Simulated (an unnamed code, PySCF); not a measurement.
Molecule: CHO, charge 0, multiplicity 2. It need not be the lowest isomer of its formula. SMILES: [CH-]=[O+]
Structure (B3LYP-D3(BJ)/def2-TZVP (unnamed code) minimum search):
```xyz
3

C     -0.0184    -0.0146    -0.5854
O      0.1390     0.0411     0.5745
H     -1.0012    -0.2411    -1.0837
```
Charge 0, spin multiplicity 2.

Wanted: atomisation energy (electronic, to ground-state atoms), in eV. Correlated levels leave the core frozen unless marked. Open shells are spin-unrestricted. Spin-orbit coupling is left out. No relativistic terms. The coupled-cluster limit lacks core correlation, which all-electron functionals hold. Basis-set limits of correlation are two-point, X^-3; Hartree-Fock from the larger set.

```csv
level,program,atomisation energy (eV)
BP86-D3(BJ)/def2-TZVPD,PySCF + dftd3,…
TPSS/def2-TZVPD,PySCF,12.24
M06-L/def2-TZVPD,PySCF,12.15
B3LYP-D4/def2-TZVPD,unnamed code + dftd4,12.17
PBE0/def2-SVP,unnamed code,…
PBE0/def2-TZVPD,unnamed code,12.15
TPSSh-D4/def2-TZVPD,PySCF + dftd4,12.06
HSE06/def2-TZVPD,unnamed code,12.17
"CCSD(T)/CBS(aug-cc-pVTZ,aug-cc-pVQZ)",unnamed code,12.06
```

Problem. What belongs in the gaps?

Solution. 
- BP86-D3(BJ)/def2-TZVPD, atomisation energy (eV): 12.84
- PBE0/def2-SVP, atomisation energy (eV): 12.28
